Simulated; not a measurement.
Cost against result

Saddle point of C2H5FOS, singlet (C₂H₄OS ([CH3][C]([O])[SH]) + HF → C₂H₄OS (C=C(O)S) + HF; bonds formed: H1–F7, O5–H6; bonds broken: H1–C2, H6–F7), PBE0-D4/def2-TZVP structure:

```json
{"atom": "H1", "x (Å)": "0.4315", "y (Å)": "0.5773", "z (Å)": "1.2466"}
{"atom": "C2", "x (Å)": "0.7402", "y (Å)": "-0.5502", "z (Å)": "0.5430"}
{"atom": "C3", "x (Å)": "-0.1882", "y (Å)": "-0.2829", "z (Å)": "-0.4796"}
{"atom": "S4", "x (Å)": "-1.1577", "y (Å)": "-1.5415", "z (Å)": "-1.1569"}
{"atom": "O5", "x (Å)": "-0.4092", "y (Å)": "0.9224", "z (Å)": "-0.8784"}
{"atom": "H6", "x (Å)": "-0.0953", "y (Å)": "1.5257", "z (Å)": "-0.0711"}
{"atom": "F7", "x (Å)": "0.2290", "y (Å)": "1.7633", "z (Å)": "1.2655"}
{"atom": "H8", "x (Å)": "0.7445", "y (Å)": "-1.5523", "z (Å)": "0.9541"}
{"atom": "H9", "x (Å)": "1.7326", "y (Å)": "-0.1414", "z (Å)": "0.3487"}
{"atom": "H10", "x (Å)": "-2.0275", "y (Å)": "-0.7202", "z (Å)": "-1.7716"}
```

Barriers are electronic and count from the start structure reached by relaxing down the imaginary mode.

Program: an electronic-structure code. Basis: as named in each row. Cores are frozen in the correlated methods. B3LYP uses VWN-RPA correlation. Extrapolation: Hartree–Fock as exp(−7.88 √X), correlation as X^−2.97.

Times are rough, for one single point on 4 threads of a shared host (Oxide Virtual Turin-like).

The estimate by CCSD(T) at an estimated basis limit (MP2 extrapolated from triple and quadruple zeta, plus CCSD(T) − MP2 in triple zeta) is 176.2 kJ/mol.

```json
{"method": "HF", "basis": "STO-3G", "time (s)": "under 1", "barrier (kJ/mol)": "274.0", "method less estimate": "97.7"}
{"method": "PBE-D4", "basis": "STO-3G", "time (s)": "under 1", "barrier (kJ/mol)": "45.1", "method less estimate": "-131.1"}
{"method": "SPW92", "basis": "def2-SVP", "time (s)": "under 1", "barrier (kJ/mol)": "75.2", "method less estimate": "-101.0"}
{"method": "B3LYP-D4", "basis": "6-31G", "time (s)": "under 1", "barrier (kJ/mol)": "144.4", "method less estimate": "-31.8"}
{"method": "PBE-D4", "basis": "def2-SVP", "time (s)": "under 1", "barrier (kJ/mol)": "116.6", "method less estimate": "-59.6"}
{"method": "PBE0-D4", "basis": "def2-SVP", "time (s)": "under 1", "barrier (kJ/mol)": "140.8", "method less estimate": "-35.4"}
{"method": "SPW92", "basis": "def2-TZVPP", "time (s)": "under 1", "barrier (kJ/mol)": "91.3", "method less estimate": "-84.9"}
{"method": "BLYP-D4", "basis": "def2-TZVPP", "time (s)": "1", "barrier (kJ/mol)": "146.9", "method less estimate": "-29.4"}
{"method": "PBE-D4", "basis": "def2-TZVPP", "time (s)": "2", "barrier (kJ/mol)": "131.6", "method less estimate": "-44.6"}
{"method": "BHLYP-D4", "basis": "def2-TZVPP", "time (s)": "2", "barrier (kJ/mol)": "181.8", "method less estimate": "5.5"}
{"method": "PBE0-D4", "basis": "def2-TZVPP", "time (s)": "2", "barrier (kJ/mol)": "150.8", "method less estimate": "-25.4"}
{"method": "B3LYP-D4", "basis": "def2-TZVPP", "time (s)": "2", "barrier (kJ/mol)": "159.8", "method less estimate": "-16.4"}
{"method": "r2SCAN-D4", "basis": "def2-TZVPP", "time (s)": "2", "barrier (kJ/mol)": "141.4", "method less estimate": "-34.8"}
{"method": "CAM-B3LYP-D4", "basis": "def2-TZVPP", "time (s)": "2", "barrier (kJ/mol)": "160.0", "method less estimate": "-16.2"}
{"method": "wB97M-V", "basis": "def2-SVP", "time (s)": "2", "barrier (kJ/mol)": "149.4", "method less estimate": "-26.8"}
{"method": "r2SCAN0-D4", "basis": "def2-TZVPP", "time (s)": "3", "barrier (kJ/mol)": "156.0", "method less estimate": "-20.2"}
{"method": "PBE-QIDH", "basis": "def2-TZVPP", "time (s)": "3", "barrier (kJ/mol)": "166.1", "method less estimate": "-10.1"}
{"method": "wB97X-V", "basis": "def2-TZVPP", "time (s)": "4", "barrier (kJ/mol)": "166.7", "method less estimate": "-9.5"}
{"method": "CCSD(T)", "basis": "def2-SVP", "time (s)": "4", "barrier (kJ/mol)": "185.8", "method less estimate": "9.6"}
{"method": "wB97M-V", "basis": "def2-TZVPP", "time (s)": "4", "barrier (kJ/mol)": "162.9", "method less estimate": "-13.3"}
{"method": "B2PLYP", "basis": "def2-TZVPP", "time (s)": "4", "barrier (kJ/mol)": "167.4", "method less estimate": "-8.9"}
{"method": "B97M-V", "basis": "def2-TZVPP", "time (s)": "4", "barrier (kJ/mol)": "161.5", "method less estimate": "-14.7"}
{"method": "RPA on PBE", "basis": "def2-TZVPP", "time (s)": "4", "barrier (kJ/mol)": "172.7", "method less estimate": "-3.5"}
{"method": "MP2", "basis": "def2-QZVPP", "time (s)": "13", "barrier (kJ/mol)": "170.8", "method less estimate": "-5.4"}
{"method": "CCSD(T)", "basis": "def2-TZVPP", "time (s)": "72", "barrier (kJ/mol)": "176.4", "method less estimate": "0.2"}
```

All methods are single points on the PBE0-D4 structures.

The T1 diagnostic stays at or below 0.017.

Labels in which every atom is bracketed show which atoms are joined, not bond orders.
